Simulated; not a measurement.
Species: NO, net charge 0, doublet state. 
Structure (B3LYP-D3(BJ)/def2-TZVP minimum search):
SMILES: [N][O]
```xyz
2

N      0.0000     0.0000    -0.6106
O      0.0000     0.0000     0.5343
```
Charge 0, spin multiplicity 2.

Parts of the frozen-core correlation energy in cc-pVDZ (hartree). Frozen orbitals: 2; correlated occupied orbitals by spin: 6 and 5; virtual: 20 and 21. Open shells are spin-unrestricted. Spin-orbit coupling is left out. Non-relativistic.

```
term                            value
-------------------------  ----------
reference (HF)             -129.26108
MP2 opposite-spin            -0.22960
MP2 same-spin                -0.08657
CCSD correlation             -0.32553
(T)                          -0.01097
CCSDT minus CCSD(T)          -0.00055
CCSDT(Q) minus CCSD(T)       -0.00200
T1 diagnostic                   0.026
largest doubles amplitude       0.120
<S^2> of the reference          0.784
```
